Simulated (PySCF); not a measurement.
# B2PLYP/6-311+G(d,p) run of PF3 (phosphorus trifluoride)

Aim: the energy change on altering one bond length of PF3 (phosphorus trifluoride) at B2PLYP/6-311+G**, from 2 runs. 

The calculation is run with PySCF 2.14.0.

3 further runs of the same task are left out: 3 set aside as unsound or not needed. Runs told in other sessions of the task aren't counted.

## (1) The structure to begin with

PF3: 4 atoms, total charge 0, spin state singlet. As SMILES, `FP(F)F`. The shape is that of a PBE0-D4/def2-TZVP optimisation.

Bond lengths: F1–P2 1.572 Å, P2–F3 1.572 Å, P2–F4 1.572 Å. Angles: F1–P2–F3 97.6°, F1–P2–F4 97.6°, F3–P2–F4 97.6°.

## (2) A single-point energy at B2PLYP/6-311+G(d,p)

File job.py:

```python
from pyscf import gto, dft, mp

system = gto.Mole()
system.atom = '''
F        0.834400      -0.663200       0.874500
P       -0.297500       0.314600       0.392300
F       -1.061900      -0.696500      -0.536900
F        0.525000       1.045200      -0.730000
'''
system.verbose = 4
system.max_memory = 1860
system.basis = '6-311+g**'
system.spin = 0
system.build()

mf = dft.RKS(system)
mf.xc = '0.53*HF + 0.47*B88, 0.73*LYP'
mf.grids.level = 5
mf.conv_tol = 1e-10
mf.kernel()
if not mf.converged:
    mf = mf.newton().run(mf.mo_coeff, mf.mo_occ)

pt = mp.MP2(mf, frozen=8).run()
etot = mf.e_tot + 0.27 * pt.e_corr
print('PT2 part  %.8f' % (0.27 * pt.e_corr))
print('E(%s) = %.9f' % ('B2PLYP', etot))
```

Started as:

```bash
$ OMP_NUM_THREADS=1 python job.py
```

Standard output:

```text
PySCF version 2.14.0

[INPUT] num. atoms = 4
[INPUT] num. electrons = 42
[INPUT] charge = 0
[INPUT] spin (= nelec alpha-beta = 2S) = 0
[INPUT] symmetry False subgroup None
[INPUT] Mole.unit = angstrom
[INPUT] Symbol           X                Y                Z      unit          X                Y                Z       unit  Magmom
[INPUT]  1 F      0.834400000000  -0.663200000000   0.874500000000 AA    1.576787478337  -1.253266365812   1.652565495932 Bohr   0.0
[INPUT]  2 P     -0.297500000000   0.314600000000   0.392300000000 AA   -0.562193522058   0.594507838788   0.741339558667 Bohr   0.0
[INPUT]  3 F     -1.061900000000  -0.696500000000  -0.536900000000 AA   -2.006700171676  -1.316194245760  -1.014593956279 Bohr   0.0
[INPUT]  4 F      0.525000000000   1.045200000000  -0.730000000000 AA    0.992106215397   1.975141745395  -1.379500070932 Bohr   0.0

[... 62 lines left out ...]
converged SCF energy = -640.502804452071
[... 1 line left out ...]
******** <class 'pyscf.mp.mp2.RMP2'> ********
nocc = 13, nmo = 88
frozen orbitals 8
E(RMP2) = -641.388376007165  E_corr = -0.885571555093614
E(SCS-RMP2) = -641.35450120157  E_corr = -0.851696749499053
E_corr(same-spin) = -0.243448980707635
E_corr(oppo-spin) = -0.642122574385979
PT2 part  -0.23910432
E(B2PLYP) = -640.741908772
```

It took 13 s on 1 thread of Arm Neoverse V2, shared host; peak memory 0.48 GiB.

## (3) The distorted shape

File mol.xyz:

```xyz
4
F3P
F      0.423128    -1.028519     1.435680
P     -0.708772    -0.050719     0.953480
F     -1.473172    -1.061819     0.024280
F      0.525000     1.045200    -0.730000
```

File input.py:

```python
from pyscf import gto, dft, mp

mol = gto.M(
    atom='mol.xyz',
    verbose=3,
    basis='6-311+g**',
    max_memory=1860,
)

mf = dft.RKS(mol, xc='0.53*HF + 0.47*B88, 0.73*LYP')
mf.grids.level = 5
mf.conv_tol = 1e-10
mf.kernel()
if not mf.converged:
    mf = mf.newton().run(mf.mo_coeff, mf.mo_occ)

pt = mp.MP2(mf, frozen=8).run()
energy = mf.e_tot + 0.27 * pt.e_corr
print('PT2 part  %.8f' % (0.27 * pt.e_corr))
print(f'total energy: {energy:.8f} hartree')
```

Started as:

```bash
$ OMP_NUM_THREADS=1 python input.py
```

Standard output:

```text
converged SCF energy = -640.396142991629
E(RMP2) = -641.341093523968  E_corr = -0.944950532338875
E(SCS-RMP2) = -641.307715727996  E_corr = -0.91157273636695
PT2 part  -0.25513664
total energy: -640.65127964 hartree
```

It took 16 s on 1 thread of Arm Neoverse V2, shared host; peak memory 0.48 GiB.

## (4) Outcome

Level: B2PLYP/6-311+G**, 8 core orbitals frozen.

| quantity | value |
| --- | --- |
| first shape: total energy | -640.74191 Eh |
| first shape: dipole moment (SCF part) | 1.54 D |
| first shape: HOMO energy (SCF part's orbitals) | -10.82 eV |
| first shape: LUMO energy (SCF part's orbitals) | 0.47 eV |
| first shape: HOMO–LUMO gap (SCF part's orbitals) | 11.29 eV |
| distorted shape: total energy | -640.65128 Eh |
| distorted shape: dipole moment (SCF part) | 5.52 D |
| distorted shape: HOMO energy (SCF part's orbitals) | -10.93 eV |
| distorted shape: LUMO energy (SCF part's orbitals) | -2.96 eV |
| distorted shape: HOMO–LUMO gap (SCF part's orbitals) | 7.97 eV |
| energy change with the P2–F4 bond stretched from 1.572 to 2.357 Å | 2.466 eV |

With the P2–F4 bond stretched from 1.572 to 2.357 Å the energy rises by 2.47 eV (238 kJ/mol). The first shape isn't relaxed at this level, so the change isn't measured from a minimum.
